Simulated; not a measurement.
# CH3B (quintet): trial inputs and their diagnosis

1 input is run for CH3B (quintet) as typed; the log has to tell whether the result can be used and what must change.

The runs use an electronic-structure code, Gaussian basis; the settings change from run to run.

20 further runs of the same task are left out: 7 that didn't finish, 13 set aside as unsound or not needed.

### 1 The geometry

The geometry is a PBE0/def2-TZVP stationary point (not a proven minimum) of the parent state, kept for this charge and spin.

5 atoms, charge 0, spin multiplicity 5.

Atoms are counted from 1 here; the program's logs count them from 0.

Bond lengths: B1–C2 1.496 Å, B1–H3 1.202 Å, B1–H4 1.196 Å, C2–H5 1.082 Å. Angles: C2–B1–H3 119.8°, C2–B1–H4 120.9°, H3–B1–H4 119.3°, B1–C2–H5 144.8°.

Geometry (Å):

```xyz
5
CH3B
B     0.00000    0.05036    0.73978
C     0.00000   -0.10148   -0.74899
H     0.00000    1.14890    1.22740
H     0.00000   -0.90868    1.45515
H     0.00000    0.42891   -1.69234
```

### 2 Input 1

in.yaml reads:

```yaml
crystal:
  periodic: [false, false, false]
  atoms:
    - {symbol: B, position_ang: [0.000000, 0.050359, 0.739783]}
    - {symbol: C, position_ang: [0.000000, -0.101482, -0.748988]}
    - {symbol: H, position_ang: [0.000000, 1.148901, 1.227395]}
    - {symbol: H, position_ang: [0.000000, -0.908685, 1.455152]}
    - {symbol: H, position_ang: [0.000000, 0.428910, -1.692336]}
basis:
  gaussian: {orbitals: cc-pVDZ, fitting: {mean_field: def2-universal-jkfit}}
magnetization: {spin_polarized: false, initial_magnetization: 4}
hamiltonian: {xc: pbe}
correlation: {active_space: {window: {electrons: 6, orbitals: 6}}}
```

Launch:

```
dft run in.yaml --threads 1 --pin off --events-out ev --progress --plain --max-ram 2393MiB
```

The log of the run:

```text
Error: invalid value for `correlation.active_space`: it starts from restricted Hartree–Fock orbitals; set hamiltonian.xc: hf without magnetization.spin_polarized
```

Run time: 0.03 s. Hardware: 1 thread of Arm Neoverse V1, shared host.

Diagnosis: The run was refused. An active space is asked on a functional's orbitals. Cure: start from Hartree-Fock.

### 3 How the runs ended

```csv
input,level,ended,cause,time
1,"CASSCF(6,6)/cc-pVDZ",refused,an active space is asked on a functional's orbitals,0.03 s
```

1 refused.
